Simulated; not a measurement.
A set of related cells and their volume per atom.

Cell A: BP (P4₂/mnm), 8 atoms in the cell; this is a structure built by hand that this text hasn't matched to a measured one, k-point mesh 10×6×6 on the run's own vectors.
```
CELL_PARAMETERS angstrom
      0.00000     0.00000     3.20557
      5.56830     0.00000     0.00000
      0.00000     5.56830     0.00000
ATOMIC_POSITIONS crystal
  B  0.00000 0.17830 0.17830
  B  0.00000 0.82170 0.82170
  P  0.00000 0.81938 0.18062
  P  0.00000 0.18062 0.81938
  P  0.50000 0.68062 0.68062
  P  0.50000 0.31938 0.31938
  B  0.50000 0.32170 0.67830
  B  0.50000 0.67830 0.32170
```

Cell B: BP (Pm-3n), 12 atoms in the cell; this is a structure built by hand that this text hasn't matched to a measured one, k-point mesh 6×6×6 on the run's own vectors.
```
CELL_PARAMETERS angstrom
      5.59316     0.00000     0.00000
      0.00000     5.59316     0.00000
      0.00000     0.00000     5.59316
ATOMIC_POSITIONS crystal
  B  0.25000 0.00000 0.50000
  B  0.75000 0.00000 0.50000
  B  0.50000 0.25000 0.00000
  B  0.50000 0.75000 0.00000
  B  0.00000 0.50000 0.25000
  B  0.00000 0.50000 0.75000
  P  0.00000 0.25000 0.50000
  P  0.00000 0.75000 0.50000
  P  0.25000 0.50000 0.00000
  P  0.75000 0.50000 0.00000
  P  0.50000 0.00000 0.75000
  P  0.50000 0.00000 0.25000
```

Plane-wave PAW calculations with the program, its default PAW set. Each column's cells are at rest at that level. Cells are local rest points, mostly with their start's symmetry. The meshes named are those of the closing points.

Values (Å³):

```
system    PBE  r2SCAN (own geometry)
------  -----  ---------------------
A       12.42                  12.31
B       14.58                  14.45
```

With PBE the value of B exceeds that of A by 2.16 Å³. With r2SCAN (own geometry) the value of B exceeds that of A by 2.14 Å³.
